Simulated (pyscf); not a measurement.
Ring opening by addition: oxirane (SMILES C1CO1) + hydroxyl (OH•) → •H₂C–CH₂–O–OH

Gas phase, doublet surface, charge 0. Bonds broken: C1–O3. Bonds formed: O3–O4. Structures and frequencies: ωB97X-D3(BJ)/def2-SVP in PySCF.

Transition state (Å):

```xyz
9

C      0.3117     0.8139     1.1766
C      0.1576     0.4489    -0.2447
O      1.4573     0.9289    -0.3211
O      1.9930     0.7004    -1.9541
H      0.7462     0.1034     1.8829
H      0.1002     1.8317     1.5108
H      0.0641    -0.6286    -0.4612
H     -0.5746     1.0373    -0.8232
H      2.9301     0.6655    -1.7030
```

One imaginary mode, 938i cm⁻¹; descent along it reached the two sides named, in the forms told below.

| bond | change | reactant side (Å) | saddle | product side |
|---|---|---|---|---|
| C1–O3 | breaks | 1.423 | 1.889 | 2.346 |
| O3–O4 | forms | 2.8 | 1.734 | 1.419 |

Electronic energies relative to the separated reactants (eV):

```json
[
 {"level": "ωB97X-D3(BJ)/def2-TZVP", "barrier": "1.47", "reaction energy": "+0.63"},
 {"level": "PBE/def2-TZVP", "barrier": "0.81", "reaction energy": "+0.40"},
 {"level": "r²SCAN/def2-TZVP", "barrier": "0.97", "reaction energy": "+0.46"},
 {"level": "B3LYP-D3(BJ)/def2-TZVP", "barrier": "1.11", "reaction energy": "+0.53"},
 {"level": "PBE0-D3(BJ)/def2-TZVP", "barrier": "1.29", "reaction energy": "+0.57"},
 {"level": "M06-2X/def2-TZVP", "barrier": "1.62", "reaction energy": "+0.68"},
 {"level": "ωB97M-D3(BJ)/def2-TZVP", "barrier": "1.44", "reaction energy": "+0.63"},
 {"level": "HF/def2-TZVP", "barrier": "1.84", "reaction energy": "+1.34"}
]
```

With ωB97M-D3(BJ)/def2-TZVP energies and thermal terms (ideal gas, 1 atm, RRHO with modes under 100 cm⁻¹ raised to 100, one conformer, R ln 2 for rigid chiral ones), in eV:

```
T (K)   ΔH‡   ΔG‡     ΔH     ΔG
-----  ----  ----  -----  -----
298    1.43  1.77  +0.68  +1.01
600    1.45  2.10  +0.71  +1.33
900    1.47  2.42  +0.75  +1.63
1200   1.49  2.73  +0.79  +1.91
```

On the reactant side the descent ends in a complex, 0.29 eV under the separated species and 1.77 eV under the saddle at ωB97X-D3(BJ)/def2-TZVP. The same reactants have a lower exit, to cyclic C₂H₃O (SMILES [CH]1CO1) [doublet] + H₂O (barrier +0.09 eV at ωB97M-D3(BJ), against +1.44 eV here). oxirane lies 1.16 eV over its isomer H₃C–CH=O, and others may lie lower still (electronic energy, ωB97M-D3(BJ)). •H₂C–CH₂–O–OH lies 2.83 eV over its isomer H₃C–CH(O•)–OH, and others may lie lower still (electronic energy, ωB97M-D3(BJ)). One saddle was located; it need not be the lowest between these sides. An unrestricted DFT solution here is markedly spin-contaminated. Left out: orbital degeneracy and the spin-orbit lowering of OH.
